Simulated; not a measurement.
# Two structures, one formula

The two ends of one reaction step of C3H4OS, singlet (PBE0-D4/def2-TZVP).

A:

```xyz
9
angstrom
H -1.3051 -2.1129 1.0520
O -1.4058 -1.2060 0.7264
C -0.1963 -0.7958 0.3397
C -0.2584 0.5740 -0.1691
C 0.7992 1.2374 -0.6225
S 1.1258 -1.7480 0.4494
H -1.2442 1.0282 -0.1539
H 1.7786 0.7713 -0.6317
H 0.7064 2.2518 -0.9903
```

B:

```tsv
atom	x (Å)	y (Å)	z (Å)
H1	-0.0077	-2.6897	1.0238
O2	-1.7810	-0.9422	0.6975
C3	-0.6773	-0.6074	0.3599
C4	-0.3962	0.7290	-0.2017
C5	0.7961	1.1595	-0.5924
S6	0.7354	-1.7005	0.5061
H7	-1.2798	1.3553	-0.2713
H8	1.6841	0.5395	-0.5260
H9	0.9264	2.1565	-0.9959
```

Basis: def2-TZVPP; cores frozen in the correlated methods. B3LYP uses VWN-RPA correlation.

**Question.** Which structure is lower at CCSD(T), and by how much? (To be estimated.)

**Answer.** The calculation gives: B, by 5.1 kJ/mol (electronic energy, against the other). By their contacts, A is C₃H₄OS (C=CC(O)=S) and B is C₃H₄OS (C=CC(=O)S).

**Question.** Do the other methods give the same order? (A judgement: the text doesn't fix the answer.)

**Answer.** Computed: Not all: SPW92 gives the other order.

```tsv
method	E(B) − E(A) (kJ/mol)
SPW92	4.6
PBE-D4	-6.2
BLYP-D4	-10.0
r2SCAN-D4	-5.8
B97M-V	-5.5
PBE0-D4	-3.3
B3LYP-D4	-6.8
r2SCAN0-D4	-2.7
BHLYP-D4	-5.0
CAM-B3LYP-D4	-6.2
wB97X-V	-8.8
wB97M-V	-3.3
B2PLYP	-5.3
PBE-QIDH	-1.8
RPA on PBE	-7.7
HF	-10.1
MP2	-2.4
CCSD	-6.9
CCSD(T)	-5.1
```

T1 diagnostic: at most 0.018. The restricted Hartree–Fock reference is unstable towards an unrestricted one at one or more of these structures.

For scale, one of the runs: CCSD(T)/def2-TZVPP, 222 basis functions, launched by `dft run in.yaml --threads 4 --pin off --events-out ev --progress --plain --max-ram 9574MiB`. Time: 76 s of wall clock on 4 CPU threads of an Arm Neoverse V1; the host was shared. Peak host memory: 3.6 GiB.
